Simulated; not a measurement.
In DFT-r²SCAN with PAW potentials, SiMo₃ in the A15 (Cr3Si type) structure (Pm-3n) relaxes to a = 4.884 Å. Its formation energy from the elements is -333 meV/atom, with no fitted shifts.

Electronic character: metallic (no gap).

Measured, for comparison: ΔH_f (eV/atom) -0.32 [room temperature; 298 K; as given in CRC Handbook of Chemistry and Physics, Standard Thermodynamic Properties of Chemical Substances] against -0.33. The calculation is for a static lattice.

Symmetry was held in the r²SCAN relaxation. The run is not spin-polarised. The references are the lowest solids computed at this level, not always the standard phases. Spin–orbit coupling is left out wherever it is not named.

Potentials: the earlier of the program's two PAW sets. The files were generated under PBE; for other functionals the program regenerates the frozen cores, and for LDA and PBEsol the local potential too.
